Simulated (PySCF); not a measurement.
# LiO (SMILES [Li][O]) at USVWN5/def2-TZVPPD

What is the vertical doublet–quartet gap of LiO at USVWN5/def2-TZVPPD? The job is set up through a Python script.

The results are computed with PySCF 2.14.0.

5 further runs of the same task are left out: 2 that didn't finish, 3 set aside as unsound or not needed.

## Step 1: Starting point

The species is LiO (2 atoms), meant as a doublet with charge 0. SMILES: `[Li][O]`. Geometry: a GFN2-xTB relaxation, a rough one for these elements and not checked as a minimum.

Bond lengths: Li1–O2 1.566 Å.

## Step 2: The energy at USVWN5/def2-TZVPPD

Contents of run.py:

```python
# lithium oxide
from pyscf import gto, dft

system = gto.M(
    atom='''
Li     0.000000     0.000000     0.000000
O      0.000000     0.000000     2.958933
''',
    basis='def2-tzvppd',
    spin=1,
    verbose=3,
    charge=0,
    unit='bohr',
    max_memory=1860,
)

mf = dft.UKS(system, xc='svwn')
mf.conv_tol = 1e-10
mf.grids.level = 5
mf.kernel()
if not mf.converged:
    mf = mf.newton().run(mf.mo_coeff, mf.mo_occ)

energy = mf.e_tot
print('E = %.10f Eh' % energy)
```

The run is started by

```
$ OMP_NUM_THREADS=1 python run.py
```

Output:

```text
WARN: HOMO -0.163875168624165 >= LUMO -0.163550062744425

converged SCF energy = -82.0239935987543  <S^2> = 0.75358274  2S+1 = 2.0035795
E = -82.0239935988 Eh
```

Run time: 4.5 s. Hardware: 1 thread of Arm Neoverse V1, shared host; peak memory 0.19 GiB.

## Step 3: The quartet at the same level

Contents of start.xyz:

```xyz
2
LiO
Li     0.000000     0.000000     0.000000
O      0.000000     0.000000     1.565800
```

Contents of run.py:

```python
from pyscf import gto, dft

molecule = gto.Mole()
molecule.atom = 'start.xyz'
molecule.spin = 3
molecule.basis = 'def2-tzvppd'
molecule.verbose = 3
molecule.max_memory = 1860
molecule.charge = 0
molecule.build()

ks = dft.UKS(molecule, xc='svwn')
ks.conv_tol = 1e-10
ks.grids.level = 5
ks.kernel()
if not ks.converged:
    ks = ks.newton().run(ks.mo_coeff, ks.mo_occ)

energy = ks.e_tot
print(f'total energy: {energy:.8f} hartree')
```

The run is started by

```
$ OMP_NUM_THREADS=1 python run.py
```

Output:

```text
WARN: HOMO -0.0917596308621071 >= LUMO -0.404850574003443

WARN: HOMO -0.0996876615329612 >= LUMO -0.402727627722551

WARN: HOMO -0.102179712389088 >= LUMO -0.35830511431172

WARN: HOMO -0.10226646066593 >= LUMO -0.366532541488077

WARN: HOMO -0.101618649426776 >= LUMO -0.366385900781347

WARN: HOMO -0.10173884507882 >= LUMO -0.366417699920997

WARN: HOMO -0.101745682264941 >= LUMO -0.366396022172234

WARN: HOMO -0.101744069975673 >= LUMO -0.366398820794725

WARN: HOMO -0.101744175530825 >= LUMO -0.366398416695375

converged SCF energy = -81.8463336280952  <S^2> = 3.7525314  2S+1 = 4.0012655
total energy: -81.84633363 hartree
```

Run time: 3.3 s. Hardware: 1 thread of Arm Neoverse V1, shared host; peak memory 0.19 GiB.

## Step 4: What came out

Level: USVWN5/def2-TZVPPD.

```
                                        quantity         value
                           doublet: total energy  -82.02399 Eh
                          doublet: dipole moment        5.98 D
     doublet: HOMO energy (highest over α and β)      -4.73 eV
      doublet: LUMO energy (lowest over α and β)      -4.58 eV
                                   doublet: ⟨S²⟩         0.754
                           quartet: total energy  -81.84633 Eh
                          quartet: dipole moment        2.45 D
     quartet: HOMO energy (highest over α and β)      -2.77 eV
                                   quartet: ⟨S²⟩         3.753
vertical energy of the quartet above the doublet      4.834 eV
```

What this shows: At this shape the quartet lies 4.83 eV (111 kcal/mol) above the doublet.
